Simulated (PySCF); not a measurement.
Gas-phase reaction: 4 HCl + C4H8 (1-butene) = 4 CH3Cl

Computed with PySCF and rigid-rotor harmonic-oscillator thermochemistry at 1 bar. 'Table' is the NASA 1993 thermochemical table (part measured, part estimated). † marks an energy on the PBE0/def2-TZVP geometry and frequencies; other levels use their own. 6-31G* has spherical d functions here. All species are closed-shell singlets.

M06-2X/def2-TZVP† gives ΔH°(298 K) = 9.2 kJ.

What does HF/6-31G* give, and where does the table lie?

HF/6-31G*: -35.0 kJ. Table: 41.9 kJ.
